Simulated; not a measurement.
The O2–H6 bond of CH4O (SMILES CO) is stretched (multiplicity 1, the rest rigid).
Geometry at rest (charge 0, multiplicity 1):
```xyz
6

C     -0.62976     0.15474     0.15037
O      0.67884    -0.24766    -0.22921
H     -0.79856     0.05002     1.22796
H     -1.32461    -0.50222    -0.37089
H     -0.84623     1.18810    -0.14287
H      1.31723     0.31692     0.21730
```

Cores are frozen in the correlated methods.

Run with Gaussian orbitals.

Energies above the point at 0.962 Å (the B3LYP-D3(BJ) bond length), FIC-MRCISD+Q on CASSCF(4,3)/cc-pVTZ (kcal/mol): 6.39 at 0.866 Å; 4.90 at 1.058 Å; 110.06 at 3.079 Å.

Take the last value as the depth D of a Morse curve D(1 − e^(−a(R − R₀)))², fit a and R₀ to the two near points, and test it at 1.299 and 1.684 Å.


With D = 110.1, both near points (counted from the curve's value at 0.962 Å) are met by a = 2.36 Å⁻¹ and R₀ = 0.958 Å, so k = 2Da² = 1222 kcal/(mol Å²). The curve then gives 33.6 and 73.9 kcal/mol; the level itself gives 34.6 and 78.6, so Morse is off by -1.0 and -4.8.

Doubts at one or more of the structures used: active orbitals that take no part (FIC-MRCISD+Q on CASSCF(4,3)/cc-pVTZ).
